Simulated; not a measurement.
# AlClO (SMILES [O]=[Al][Cl]) at 6 levels

We compute a comparison of 6 runs (HF/STO-3G, B2PLYP/STO-3G, B3LYP/STO-3G, PBE0/STO-3G, CCSDT(Q)/STO-3G, FCI/STO-3G) of AlClO. 

Program for the calculation: unnamed code.

## 1. Starting point

AlClO has 3 atoms, charge 0, and is taken as a singlet. SMILES: `[O]=[Al][Cl]`. The Cl3–Al2 distance was set to 3.020 Å, away from the relaxed value.

Bond lengths: O1–Al2 1.566 Å.

## 2. The energy at HF/STO-3G (run 1)

Input file molecule.yaml:

```yaml
crystal:
  periodic: [false, false, false]
  atoms:
    - {symbol: O, position_ang: [0.170552, 2.688644, 0.390319]}
    - {symbol: Al, position_ang: [0.072422, 1.141604, 0.165739]}
    - {symbol: Cl, position_ang: [-0.116820, -1.841490, -0.267330]}
basis:
  gaussian: {orbitals: STO-3G}
hamiltonian: {xc: hf}
accuracy: high
```

Run with:

```
$ dft run molecule.yaml --threads 1 --pin off --max-ram 2610MiB --events-out events.jsonl --progress --plain --runs-dir runs
```

The log of the run:

```text
Warning: RAYON_NUM_THREADS=1 ignored (pool sized by the plan → 1); use --threads N
Functional definition: HF
  name "HF"
  exchange = exact_x
  correlation = 0
375 factors; integrals over basis functions are off by at most 2.4e-8 eV
mean field evaluation 1: about -20872.4806 eV, gradient 3.6e1 eV
mean field evaluation 2: about -20872.4951 eV, gradient 3.6e1 eV
mean field evaluation 4: about -20879.2648 eV, gradient 3.2e0 eV
mean field evaluation 8: about -20879.3152 eV, gradient 2.9e-2 eV
mean field evaluation 16: about -20863.4356 eV, gradient 1.3e1 eV
mean field -20879.30981725 eV, -767.3004832795 hartree, gradient 1.3e-8 eV, S^2 0.000000; 0 other end points of the search recorded, 0 dependent functions left out
reference -20879.30981725 eV, -767.3004832795 hartree; 19, 19 occupied and 4, 4 virtual orbitals, 375 factors
Total energy: -20879.30981725 eV, -767.3004832795 hartree
```

It took 0.12 s on 1 thread of Arm Neoverse V2, shared host.

## 3. The energy at B2PLYP/STO-3G (run 2)

Input file input.yaml:

```yaml
crystal:
  periodic: [false, false, false]
  atoms:
    - {symbol: O, position_ang: [0.170552, 2.688644, 0.390319]}
    - {symbol: Al, position_ang: [0.072422, 1.141604, 0.165739]}
    - {symbol: Cl, position_ang: [-0.116820, -1.841490, -0.267330]}
basis:
  gaussian:
    orbitals: STO-3G
accuracy: high
correlation:
  frozen_orbitals: {Al: 5, Cl: 5, O: 1}
hamiltonian:
  xc: {name: B2PLYP}
```

Run with:

```
$ dft run input.yaml --threads 1 --pin off --max-ram 2610MiB --events-out events.jsonl --progress --plain --runs-dir runs
```

The log of the run, cut to the lines that bear on the results:

```text
Warning: RAYON_NUM_THREADS=1 ignored (pool sized by the plan → 1); use --threads N
Functional definition: B2PLYP
  name "B2PLYP"
[...]
375 factors; integrals over basis functions are off by at most 2.4e-8 eV
[...]
mean field -20907.80800039 eV, -768.3477721931 hartree, gradient 1.9e-8 eV, S^2 0.000000; 1 other end points of the search recorded, 0 dependent functions left out; unrestricted orbitals would lower it
11 core orbitals not correlated: weight in the atoms' cores, before any rotation towards them, 1.000 or more for the frozen orbitals, at most 0.000 for the correlated occupied ones
reference -20907.80801694 eV, -768.3477728014 hartree; 8, 8 occupied and 4, 4 virtual orbitals, 375 factors
second order -6.34825302 eV of doubles, -0.00000000 eV of singles
Total energy: -20909.52204526 eV, -768.4107621802 hartree
```

Wall time 1.5 s (1 thread of Arm Neoverse V2, shared host); peak memory 0.096 GiB.

Run 3 isn't shown in full; the table further down has it.

## 4. A single-point energy at PBE0/STO-3G (run 4)

Input file run.yaml:

```yaml
crystal:
  periodic: [false, false, false]
  atoms:
    - {symbol: O, position_ang: [0.170552, 2.688644, 0.390319]}
    - {symbol: Al, position_ang: [0.072422, 1.141604, 0.165739]}
    - {symbol: Cl, position_ang: [-0.116820, -1.841490, -0.267330]}
basis:
  gaussian:
    orbitals: STO-3G
magnetization:
  spin_polarized: false
hamiltonian:
  xc: pbe0
accuracy: high
```

Run with:

```
$ dft run run.yaml --threads 1 --pin off --max-ram 2610MiB --events-out events.jsonl --progress --plain --runs-dir runs
```

The log of the run:

```text
Warning: RAYON_NUM_THREADS=1 ignored (pool sized by the plan → 1); use --threads N
Functional definition: PBE0
  name "PBE0"
  parameter a = 0.25
  parameter kappa = 0.804
  parameter beta = 0.06672455060314922
  exchange = (1 - a)*pbe_x(kappa = kappa, mu = beta*pi^2/3) + a*exact_x
  correlation = pbe_c(beta = beta)
375 factors; integrals over basis functions are off by at most 2.4e-8 eV
mean field evaluation 1: about -20900.3437 eV, gradient 4.4e1 eV
mean field evaluation 2: about -20752.8510 eV, gradient 2.0e2 eV
mean field evaluation 4: about -20908.2834 eV, gradient 2.4e1 eV
mean field evaluation 8: about -20911.0321 eV, gradient 6.5e-1 eV
mean field evaluation 16: about -20911.0215 eV, gradient 8.7e-5 eV
mean field -20911.02153245 eV, -768.4658673179 hartree, gradient 3.2e-8 eV, S^2 0.000000; 0 other end points of the search recorded, 0 dependent functions left out
reference -20911.02153366 eV, -768.4658673627 hartree; 19, 19 occupied and 4, 4 virtual orbitals, 375 factors
Total energy: -20911.02153366 eV, -768.4658673627 hartree
```

Run time: 0.82 s. Hardware: 1 thread of Arm Neoverse V2, shared host; peak memory 0.092 GiB.

Run 5 isn't shown in full; the table further down has it.

## 5. A single-point energy at FCI/STO-3G (run 6)

Edit input.yaml of step 3 so:

```diff
@@ -9,6 +9,5 @@
     orbitals: STO-3G
+correlation:
+  method: fci
+  frozen_orbitals: {Al: 5, Cl: 5, O: 1}
 accuracy: high
-correlation:
-  frozen_orbitals: {Al: 5, Cl: 5, O: 1}
-hamiltonian:
-  xc: {name: B2PLYP}
```

Run with:

```
$ dft run input.yaml --threads 1 --pin off --max-ram 2610MiB --events-out events.jsonl --progress --plain --runs-dir runs
```

The log of the run, cut to the lines that bear on the results:

```text
Warning: RAYON_NUM_THREADS=1 ignored (pool sized by the plan → 1); use --threads N
[... 2 set-up lines as earlier in the session ...]
[...]
375 factors; integrals over basis functions are off by at most 2.4e-8 eV
[...]
mean field -20879.30981725 eV, -767.3004832795 hartree, gradient 1.3e-8 eV, S^2 0.000000; 2 other end points of the search recorded, 0 dependent functions left out; unrestricted orbitals would lower it
unrestricted determinant -20880.68435460 eV, -767.3509965955 hartree, S^2 1.0024
11 core orbitals not correlated: weight in the atoms' cores, before any rotation towards them, 1.000 or more for the frozen orbitals, at most 0.000 for the correlated occupied ones
reference -20879.30981725 eV, -767.3004832795 hartree; 8, 8 occupied and 4, 4 virtual orbitals, 375 factors
state -20883.73789187 eV, -767.4632120203 hartree
Total energy: -20883.73789187 eV, -767.4632120203 hartree
```

Wall time 1.1 s (1 thread of Arm Neoverse V2, shared host).

## 6. The series

```csv
run,level,frozen core orbitals,energy (Eh),wall time
1,HF/STO-3G,–,-767.300483,0.12 s
2,B2PLYP/STO-3G,11,-768.410762,1.5 s
3,B3LYP/STO-3G,–,-768.782370,0.88 s
4,PBE0/STO-3G,–,-768.465867,0.82 s
5,CCSDT(Q)/STO-3G,11,-767.464513,0.56 s
6,FCI/STO-3G,11,-767.463212,1.1 s
```

## 7. Outcome

```
                                           quantity          value
                                run 6: total energy  -767.46321 Eh
run 6: correlation energy (11 core orbitals frozen)     -162.7 mEh
```

In words: Against full CI in this basis: HF +162.7 mEh; CCSDT(Q) -1.3 mEh. Totals of different functionals can't be ranked against each other. In run 5 the T1 diagnostic is large, so a single reference may not serve. In runs 1, 2, 3, 4, 5, 6 the basis is minimal, so dipoles, gaps and forces are rough. All runs together took 5.1 s, the longest 1.5 s.
